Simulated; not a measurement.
System: Sc, charge 0, doublet.

Wanted: first ionisation energy (Sc+ (triplet) against Sc (doublet)), in eV. Open shells are spin-unrestricted; no spin-orbit coupling. The -DK rows use spin-free X2C, correlate 3s3p of the metal (1s2s2p frozen) and give its partners the cc-pVXZ-DK valence sets. CBS(X,Y): correlation extrapolated as X^-3, Hartree-Fock from the larger set. A bracket is a step between two methods taken in the basis named. The functionals are non-relativistic, so their misses hold any scalar relativity. The determinant of Sc ([Sc], doublet) is a saddle point of the SCF energy; a lower one exists, which strains HF and MP2. Open-shell metal atoms are single determinants of the lowest configuration found, not pure terms.

Measured: 6.56 eV (NIST values in pymatgen's periodic table), between the lowest fine-structure levels.

### Question
How far off this value is PBE/def2-TZVPD, in which direction, and which of these levels come nearer: r2SCAN/def2-TZVPD, PBE0/def2-TZVPD, wB97M-V/def2-TZVPD, CCSD(T)/CBS(cc-pwCVTZ-DK,cc-pwCVQZ-DK)?

### Answer
PBE gives 6.30 eV, 0.26 eV below it. Errors of the others: r2SCAN/def2-TZVPD -0.51; PBE0/def2-TZVPD -0.32; wB97M-V/def2-TZVPD -0.18; CCSD(T)/CBS(cc-pwCVTZ-DK,cc-pwCVQZ-DK) -0.02; CCSD(T)/CBS(cc-pwCVTZ-DK,cc-pwCVQZ-DK) + [CCSDT(Q) - CCSD(T)]/cc-pwCVQZ-DK 0.00 eV. Nearer than PBE: wB97M-V/def2-TZVPD, CCSD(T)/CBS(cc-pwCVTZ-DK,cc-pwCVQZ-DK), CCSD(T)/CBS(cc-pwCVTZ-DK,cc-pwCVQZ-DK) + [CCSDT(Q) - CCSD(T)]/cc-pwCVQZ-DK.
